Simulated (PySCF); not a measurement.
Calculated NMR parameters of CN(C)C#N

```
Formula                               : C3H6N2
SMILES                                : CN(C)C#N
Point group of the computed structure : Cs
Degrees of unsaturation               : 2
Carbon signals                        : 2
Proton signals                        : 1
```

Molfile (atoms numbered from 1):
```
C3H6N2
     RDKit          3D

 11 10  0  0  0  0  0  0  0  0999 V2000
    1.1978   -0.2978    0.4531 C   0  0  0  0  0  0  0  0  0  0  0  0
    0.0555    0.3517   -0.1627 N   0  0  0  0  0  0  0  0  0  0  0  0
   -0.9763   -0.5191   -0.6961 C   0  0  0  0  0  0  0  0  0  0  0  0
   -0.3338    1.5127    0.3485 C   0  0  0  0  0  0  0  0  0  0  0  0
   -0.6644    2.5418    0.7627 N   0  0  0  0  0  0  0  0  0  0  0  0
    1.6464   -0.9811   -0.2699 H   0  0  0  0  0  0  0  0  0  0  0  0
    0.9153   -0.8654    1.3485 H   0  0  0  0  0  0  0  0  0  0  0  0
    1.9361    0.4534    0.7293 H   0  0  0  0  0  0  0  0  0  0  0  0
   -1.4540   -1.1182    0.0891 H   0  0  0  0  0  0  0  0  0  0  0  0
   -1.7355    0.0821   -1.1935 H   0  0  0  0  0  0  0  0  0  0  0  0
   -0.5258   -1.1914   -1.4284 H   0  0  0  0  0  0  0  0  0  0  0  0
  1  2  1  0
  2  3  1  0
  2  4  1  0
  4  5  3  0
  1  6  1  0
  1  7  1  0
  1  8  1  0
  3  9  1  0
  3 10  1  0
  3 11  1  0
M  END
```

- shielding tensors at B97-2/pcSseg-2 (GIAO)
- geometry: PBE0-D3(BJ)/def2-TZVP
- program: PySCF
- non-relativistic Hamiltonian, fast rotation and ring inversion assumed for equivalent nuclei, in vacuum, one computed conformer

References, each an isolated molecule treated in the same way: TMS for ¹H, ¹³C; ¹⁵N vs NH3.

| carbon | δC, type | δH (multiplicity) | HMBC from (2–3 bonds) | span of the C tensor (ppm) |
| --- | --- | --- | --- | --- |
| C1/C3 | 42.9, CH3 | 2.66 (s) | H6/H7/H8/H9/H10/H11 | 65 |
| C4 | 123.1, C | – | H6/H7/H8/H9/H10/H11 | 341 |

Other nuclei:
```
atoms  nucleus             environment  δ (ppm)  σ (ppm)
   N5      ¹⁵N        nitrile nitrogen    236.6     25.2
   N2      ¹⁵N  nitrogen bonded to 3 C     33.0    228.8
```

- Carbon types of the structure: 1 × C, 2 × CH3, which accounts for all hydrogens.
- δC 123.1: nitrile carbon; C≡N carbons fall here, among the sp2 signals but without a proton.
- δC 42.9: methyl carbon bonded to N; deshielded by the electronegative neighbour.
- δH 2.66: hydrogen on a methyl carbon bonded to N; its carbon carries N, hence the downfield position.

Shifts are as computed. Against solution values, carbons near 30 ppm lie about +3 ppm off and those near 130 ppm about +7 ppm. Of 1211 compounds with measured shifts, 218 miss one by over three times the rms of a fit or turn the order of signals round; such compounds aren't used in these exercises. Experimental scales use liquid or dissolved standards, which lie at an offset from isolated NH3 (liquid NH3: subtract about 20 ppm). Unscaled 15N shifts of sp2 nitrogen come out 20 to 40 ppm too high even then.

Cost: the B97-2/pcSseg-2 NMR shielding run behind this (11 atoms in its input) took 15 s of wall time on one thread of AMD EPYC 9R45, with a peak memory of 0.95 GiB. The host was shared, so the time is rough.
